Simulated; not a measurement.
1T (CdI2-type) HfS₂ was calculated with r²SCAN (plane waves, PAW).

Run with plane-wave cutoff 560 eV, 12×12×6 k mesh (along the axes of the cell as run), Fermi–Dirac smearing 0.01 eV, scalar-relativistic PAW data made under PBE.

Energies at three volumes about the minimum:

```csv
V (Å³/atom),E − E_lowest (meV/atom)
23.087,0.50
23.558,0.00
24.029,0.37
```

**Question.** Fit a parabola by hand: where is the minimum, and what is the bulk modulus?

**Answer.** Slopes: (0.00 − 0.50)/(23.558 − 23.087) = -1.062 and (0.37 − 0.00)/(24.029 − 23.558) = 0.786 meV/Å³. Curvature E″ = 2 × (0.786 − (-1.062))/(24.029 − 23.087) = 3.924 meV/Å⁶. From the middle of the first interval, the slope vanishes at V0 = 23.3225 − (-1.062)/3.924 = 23.593 Å³/atom. B = V0 E″ = 23.593 × 3.924 meV/Å³ × 0.1602 GPa per meV/Å³ = 14.8 GPa. The full Birch–Murnaghan fit to all volumes gives V0 = 23.566 Å³/atom and B0 = 14.7 GPa.

Shape and atoms are relaxed at each volume.

Note: the cell comes from a level without a dispersion term, which matters for the spacing of layers, chains or molecules.

The program is a code for electronic structure.
